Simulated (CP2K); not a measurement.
**RM1 run of C2H4NP (SMILES CNC#P)**

What is the vertical electron affinity of C2H4NP at RM1? Input form: an ASE script.

The results are computed with CP2K 2026.2.

5 further runs of the same task are left out: 2 that didn't finish, 3 set aside as unsound or not needed.

### 1 The molecule

The species is C2H4NP (8 atoms), meant as a singlet with charge 0. As SMILES, `CNC#P`. The coordinates come from a GFN2-xTB relaxation.

Bond lengths: C1–N2 1.446 Å, N2–C3 1.316 Å, C3–P4 1.560 Å, C1–H5 1.096 Å, C1–H6 1.091 Å, C1–H7 1.089 Å, N2–H8 1.012 Å. Angles: C1–N2–C3 121.4°, N2–C3–P4 176.4°, C1–N2–H8 115.8°, C3–N2–H8 117.6°, N2–C1–H5 112.2°, N2–C1–H6 109.3°, N2–C1–H7 108.8°, H5–C1–H6 108.8°, H5–C1–H7 108.6°, H6–C1–H7 109.1°.

### 2 Energy and gradient at RM1

Contents of job.py:

```python
import numpy as np
from ase import Atoms
from ase.calculators.cp2k import CP2K

atoms = Atoms(['C', 'N', 'C', 'P', 'H', 'H', 'H', 'H'],
              positions=[(-0.333490, 0.889630, -0.205690),
                         (-0.294710, -0.438270, 0.365690),
                         (0.764800, -1.209090, 0.238460),
                         (2.067600, -2.063180, 0.149730),
                         (-0.704830, 0.885940, -1.237000),
                         (-0.982170, 1.524040, 0.400040),
                         (0.673970, 1.302180, -0.201210),
                         (-1.191170, -0.891260, 0.489990)])
atoms.set_cell([19.3, 19.6, 17.7])
atoms.center()
inp = """
&FORCE_EVAL
   METHOD Quickstep
   &DFT
      CHARGE 0
      MULTIPLICITY 1
      &QS
         METHOD RM1
         EPS_DEFAULT 1.0E-10
         &SE
            &COULOMB
               CUTOFF [angstrom] 50
               RC_RANGE [angstrom] 0
            &END COULOMB
            &EXCHANGE
               CUTOFF [angstrom] 50
               RC_RANGE [angstrom] 0
            &END EXCHANGE
         &END SE
      &END QS
      &POISSON
         PERIODIC NONE
         POISSON_SOLVER ANALYTIC
      &END POISSON
      &SCF
         SCF_GUESS ATOMIC
         EPS_SCF 1.0E-06
         MAX_SCF 50
         &OT ON
            MINIMIZER DIIS
            PRECONDITIONER FULL_ALL
         &END OT
         &OUTER_SCF
            EPS_SCF 1.0E-06
            MAX_SCF 5
         &END OUTER_SCF
      &END SCF
      &PRINT
         &MOMENTS
            PERIODIC F
            REFERENCE COM
            MAX_MOMENT 1
         &END MOMENTS
         &MO_CUBES
            NLUMO 1
            NHOMO -1
            WRITE_CUBE F
         &END MO_CUBES
         &HIRSHFELD OFF
         &END HIRSHFELD
      &END PRINT
   &END DFT
   &SUBSYS
   &END SUBSYS
&END FORCE_EVAL
"""
cp2k = CP2K(command="cp2k.psmp -s", label="job", inp=inp, basis_set=None, basis_set_file=None, potential_file=None, pseudo_potential=None, xc=None, cutoff=None, max_scf=None, charge=None, uks=False,
            force_eval_method=None, print_level="LOW", poisson_solver=None, stress_tensor=False)
atoms.calc = cp2k
e = atoms.get_potential_energy()
f = atoms.get_forces()
print(f"energy = {e:.6f} eV")
print("forces (eV/angstrom):")
for s, v in zip(atoms.get_chemical_symbols(), f):
    print(f"{s:2s} {v[0]:10.5f} {v[1]:10.5f} {v[2]:10.5f}")
```

Run with:

```
$ OMP_NUM_THREADS=1 python job.py
```

The log of the run:

```text
energy = -642.217341 eV
forces (eV/angstrom):
C     0.13153    0.23559   -0.10285
N     0.57457   -1.54451   -0.02826
C     3.98987   -2.38103   -0.22342
P    -4.46714    2.84376    0.36227
H    -0.12178    0.13417   -0.32969
H    -0.24908    0.36016    0.16853
H     0.39791    0.50848   -0.10386
H    -0.25588   -0.15660    0.25729
```

job.out, shortened:

```text
CP2K| version string:                                       CP2K version 2026.2
[...]
 GLOBAL| Method name                                                        CP2K
[...]
 GLOBAL| Run type                                                   ENERGY_FORCE
[...]
 *** WARNING in qs_kind_types.F:2264 :: Information provided in the input ***
 *** file regarding BASIS for KIND <C> will be ignored!                   ***
 *** WARNING in qs_kind_types.F:2264 :: Information provided in the input ***
 *** file regarding BASIS for KIND <N> will be ignored!                   ***
 *** WARNING in qs_kind_types.F:2264 :: Information provided in the input ***
 *** file regarding BASIS for KIND <P> will be ignored!                   ***
 *** WARNING in qs_kind_types.F:2264 :: Information provided in the input ***
 *** file regarding BASIS for KIND <H> will be ignored!                   ***
[...]
  *** SCF run converged in     7 steps ***
[...]
 SE_DIPOLE| Moment [Debye]          3.64636147      -2.62402308       0.46105925
 SE_DIPOLE| Derivative [a.u.]       0.00000000       0.00000000       0.00000000
 *** WARNING in qs_scf_post_se.F:140 :: Printing of MO cube files not ***
 *** implemented for Semi-Empirical method.                           ***
 ENERGY| Total FORCE_EVAL ( QS ) energy [hartree]            -23.601054034425744
[...]
```

Wall time 1.2 s (1 thread of Arm Neoverse V1, shared host).

### 3 The doublet anion, same level

Contents of run.py:

```python
import numpy as np
from ase import Atoms
from ase.calculators.cp2k import CP2K

atoms = Atoms(['C', 'N', 'C', 'P', 'H', 'H', 'H', 'H'],
              positions=[(-0.333490, 0.889630, -0.205690),
                         (-0.294710, -0.438270, 0.365690),
                         (0.764800, -1.209090, 0.238460),
                         (2.067600, -2.063180, 0.149730),
                         (-0.704830, 0.885940, -1.237000),
                         (-0.982170, 1.524040, 0.400040),
                         (0.673970, 1.302180, -0.201210),
                         (-1.191170, -0.891260, 0.489990)])
atoms.set_cell([19.3, 19.6, 17.7])
atoms.center()
inp = """
&FORCE_EVAL
  METHOD QS
  &DFT
    CHARGE -1
    MULTIPLICITY 2
    UKS T
    &QS
      METHOD RM1
      EPS_DEFAULT 1.0E-10
      &SE
        &COULOMB
          CUTOFF [angstrom] 50
          RC_RANGE [angstrom] 0
        &END COULOMB
        &EXCHANGE
          CUTOFF [angstrom] 50
          RC_RANGE [angstrom] 0
        &END EXCHANGE
      &END SE
    &END QS
    ! cluster boundary conditions
    &POISSON
      PERIODIC NONE
      POISSON_SOLVER ANALYTIC
    &END POISSON
    ! SCF settings
    &SCF
      SCF_GUESS ATOMIC
      EPS_SCF 1.0E-06
      MAX_SCF 100
      ADDED_MOS 2
      &DIAGONALIZATION
        ALGORITHM STANDARD
      &END DIAGONALIZATION
      &MIXING
        METHOD DIRECT_P_MIXING
        ALPHA 0.4
      &END MIXING
    &END SCF
    ! extra output
    &PRINT
      &MOMENTS
        PERIODIC F
        REFERENCE COM
        MAX_MOMENT 1
      &END MOMENTS
      &MO ON
        ENERGIES T
        OCCUPATION_NUMBERS T
        NDIGITS 6
        &EACH
          QS_SCF 0
        &END EACH
        ADD_LAST NUMERIC
      &END MO
      &HIRSHFELD OFF
      &END HIRSHFELD
    &END PRINT
  &END DFT
  &SUBSYS
  &END SUBSYS
&END FORCE_EVAL
"""
calculator = CP2K(command="cp2k.psmp -s", label="molecule", inp=inp, basis_set=None, basis_set_file=None, potential_file=None, pseudo_potential=None, xc=None, cutoff=None, max_scf=None, charge=None, uks=False,
            force_eval_method=None, print_level="LOW", poisson_solver=None, stress_tensor=False)
atoms.calc = calculator
e = atoms.get_potential_energy()
f = atoms.get_forces()
print(f"energy = {e:.6f} eV")
print("forces (eV/angstrom):")
for s, v in zip(atoms.get_chemical_symbols(), f):
    print(f"{s:2s} {v[0]:10.5f} {v[1]:10.5f} {v[2]:10.5f}")
```

Run with:

```
$ OMP_NUM_THREADS=1 python run.py
```

The log of the run:

```text
energy = -642.596316 eV
forces (eV/angstrom):
C    -0.08901    0.00169   -0.07489
N     0.40508   -0.95851    0.34231
C     2.05100   -1.68746    0.01537
P    -2.16162    1.51704    0.10330
H    -0.13757    0.27086   -0.36621
H    -0.26555    0.45075    0.09096
H     0.35762    0.42556   -0.10979
H    -0.15995   -0.01992   -0.00105
```

molecule.out, shortened:

```text
CP2K| version string:                                       CP2K version 2026.2
[...]
 GLOBAL| Method name                                                        CP2K
[...]
 GLOBAL| Run type                                                   ENERGY_FORCE
[...]
 *** WARNING in qs_kind_types.F:2264 :: Information provided in the input ***
 *** file regarding BASIS for KIND <C> will be ignored!                   ***
 *** WARNING in qs_kind_types.F:2264 :: Information provided in the input ***
 *** file regarding BASIS for KIND <N> will be ignored!                   ***
 *** WARNING in qs_kind_types.F:2264 :: Information provided in the input ***
 *** file regarding BASIS for KIND <P> will be ignored!                   ***
 *** WARNING in qs_kind_types.F:2264 :: Information provided in the input ***
 *** file regarding BASIS for KIND <H> will be ignored!                   ***
[...]
  *** SCF run converged in    39 steps ***
[...]
 SE_DIPOLE| Moment [Debye]          6.18934520      -5.27487138       0.57054199
 SE_DIPOLE| Derivative [a.u.]       0.00000000       0.00000000       0.00000000
 ENERGY| Total FORCE_EVAL ( QS ) energy [hartree]            -23.614981106326255
[...]
```

It took 0.86 s on 1 thread of Arm Neoverse V1, shared host.

### 4 Results

At RM1:

| quantity | value |
| --- | --- |
| singlet C2H4NP: total energy | -23.60105 Eh |
| singlet C2H4NP: dipole moment | 4.52 D |
| singlet C2H4NP: heat of formation | 38.4 kcal/mol |
| doublet anion: total energy | -23.61498 Eh |
| doublet anion: HOMO energy (highest over α and β) | -0.73 eV |
| doublet anion: LUMO energy (lowest over α and β) | 6.59 eV |
| doublet anion: heat of formation | 29.6 kcal/mol |
| vertical electron affinity (to the doublet anion) | 0.379 eV |

In words: At fixed nuclei the extra electron is bound by 0.38 eV (8.7 kcal/mol). A minimal valence basis can't be trusted even for the sign of an electron affinity.
